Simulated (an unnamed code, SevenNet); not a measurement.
# How the volume per atom of Bi2S3 (Pnma, No. 62) moves with the method

No measured value is used here.

```tsv
level (code)	value (Å³/atom)
SevenNet-0	26.46
LDA (unnamed code)	?
PBE (unnamed code)	26.62
PBEsol (unnamed code)	24.26
PBE-D3(BJ) (unnamed code)	24.30
PBE-D4 (unnamed code)	24.30
r²SCAN (unnamed code)	?
```

Fill in the missing entries.


- LDA (unnamed code), value (Å³/atom): 23.50
- r²SCAN (unnamed code), value (Å³/atom): 26.06

Density-functional levels without +SOC have no spin–orbit coupling. SevenNet-0, LDA, PBE, PBEsol, PBE-D3(BJ), PBE-D4, r²SCAN: the relaxation could not lower the start's symmetry, so the cell can be a saddle point above a distorted one. The unnamed code's density-functional and Hartree–Fock values are scalar-relativistic unless marked +SOC, with PAW data made under PBE.

Machine-learned potentials (SevenNet-0) are trained on DFT data: a solid inside that data is no test of them.
